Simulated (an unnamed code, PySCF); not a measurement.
CF4 (SMILES FC(F)(F)F): properties at several levels of theory

**Molecular properties.** Dipole moment: 0.00 D (CAM-B3LYP/def2-TZVPD, PySCF) [1]. Dipole moment: 0.00 D (r2SCAN/def2-TZVPD, PySCF) [1]. Highest occupied level: -14.30 eV (CAM-B3LYP/def2-TZVPD, PySCF) [1]. Highest occupied level: -10.41 eV (PBE/def2-TZVPD, PySCF) [1]. Highest occupied level: -10.96 eV (r2SCAN/def2-TZVPD, PySCF) [1]. Mean static polarisability: 19.4 bohr³ (CAM-B3LYP/def2-TZVPD, PySCF) [1]. Mean static polarisability: 20.6 bohr³ (PBE/def2-TZVPD, PySCF) [1]. Mean static polarisability: 19.6 bohr³ (r2SCAN/def2-TZVPD, PySCF) [1]. Orbital gap: 15.10 eV (CAM-B3LYP/def2-TZVPD, PySCF) [1]. Orbital gap: 10.25 eV (PBE/def2-TZVPD, PySCF) [1]. Orbital gap: 11.54 eV (r2SCAN/def2-TZVPD, PySCF) [1]. Atomisation energy: 479.1 kcal/mol (CCSD(T)/CBS(cc-pVQZ,cc-pV5Z) + [CCSDT(Q) - CCSD(T)]/cc-pVDZ + core + X2C, the unnamed code) [2]. Atomisation energy De: 478.8 kcal/mol (RI-MP2/CBS(aug-cc-pVTZ,aug-cc-pVQZ)+[CCSD(T)-MP2]/aug-cc-pVTZ, the unnamed code) [3]. Dipole moment: 0.0 D (measured (NIST CCCBDB, as tabulated in the package chemicals)) [4].

[1] gas phase, geometry B3LYP-D3(BJ)/def2-SVP. [2] electronic, to ground-state atoms. No spin-orbit coupling. [3] geometry B3LYP-D3(BJ)/def2-TZVP (unnamed code). Frozen core, no spin-orbit coupling. [4] gas phase.

Read each number with its level of theory.
